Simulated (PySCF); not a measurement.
Intended: H4Si, charge -1, doublet, at the geometry of the source list (a state made from the parent by changing its charge; the spin is typed, not shown lowest) (in this run its highest filled SCF level lies above zero, so its values depend strongly on the basis, on diffuse functions most of all), DF-MP2/cc-pVTZ (PySCF).

Input for PySCF:
```python
from pyscf import gto, scf, mp

mol = gto.M(
    atom='''
Si   -0.00240000   -0.00080000   -0.00180000
H    -0.17020000    1.20850000   -0.80180000
H    -0.74450000    0.14020000    1.24880000
H     1.41490000   -0.18880000    0.29750000
H    -0.49780000   -1.15900000   -0.74270000
''',
    basis='cc-pvtz',
    charge=-1,
    spin=1,
    verbose=3,
)

mf = scf.UHF(mol)
mf = mf.density_fit(auxbasis='def2-universal-jkfit')
mf.kernel()

pt = mp.MP2(mf, frozen=5)
pt.kernel()
print('E(MP2) = %.10f' % pt.e_corr)
```

What the program printed (banner, timings and long lists left out):

```
converged SCF energy = -291.117467511515  <S^2> = 0.75744991  2S+1 = 2.0074361
E(DFUMP2) = -291.276629296805  E_corr = -0.159161785289287
E(SCS-DFUMP2) = -291.289188267027  E_corr = -0.171720755511587
E(MP2) = -0.1591617853
```

**Question.** Why isn't this the intended calculation, and what should change?

**Answer.** pt.e_corr was printed as the total energy. The run ends without an error and prints the correlation energy, -0.15916 Eh, under the name of the total, which is -291.27663 Eh. Mend: pt.e_tot.
```diff
 pt.kernel()
-print('E(MP2) = %.10f' % pt.e_corr)
+print('E(MP2) = %.10f' % pt.e_tot)
```
